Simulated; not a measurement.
Candidate structures of HfO₂, relaxed level by level: HfO2 (P2₁/c, No. 14); HfO2 (P2₁2₁2, No. 18, 12 atoms in the cell; start mp-1224381; a measured phase of this formula has another space group); HfO2 (P4₂/mnm, No. 136, 6 atoms in the cell; start mp-776532; a measured phase of this formula has another space group); HfO2 (Pbca, No. 61, 24 atoms in the cell; start mp-1858; a measured phase of this formula has another space group); HfO2 (Pnma, No. 62, 12 atoms in the cell; start mp-741; a measured phase of this formula has another space group). Levels: r²SCAN (PAW).

Question: Which structure has the lowest energy at each level, and how far above it lie the others?

Answer: Lowest: r²SCAN, HfO2 (P2₁/c, No. 14). Energies above the lowest of these candidates, meV/atom:

```tsv
structure	r²SCAN
HfO2 (P2₁/c, No. 14)	0
HfO2 (Pbca, No. 61, 24 atoms in the cell; start mp-1858; a measured phase of this formula has another space group)	15
HfO2 (P4₂/mnm, No. 136, 6 atoms in the cell; start mp-776532; a measured phase of this formula has another space group)	41
HfO2 (P2₁2₁2, No. 18, 12 atoms in the cell; start mp-1224381; a measured phase of this formula has another space group)	81
HfO2 (Pnma, No. 62, 12 atoms in the cell; start mp-741; a measured phase of this formula has another space group)	116
```

Static-lattice energies at zero pressure, each structure relaxed in cell and atoms.

Note: the relaxation could not lower the start's symmetry, so the cell can be a saddle point above a distorted one.

A start named mp-… is a Materials Project structure, which need not be a measured phase. Here Pbca and Pnma (cotunnite type) are measured high-pressure phases of HfO₂, while P2₁/c is the stable phase at ambient conditions.
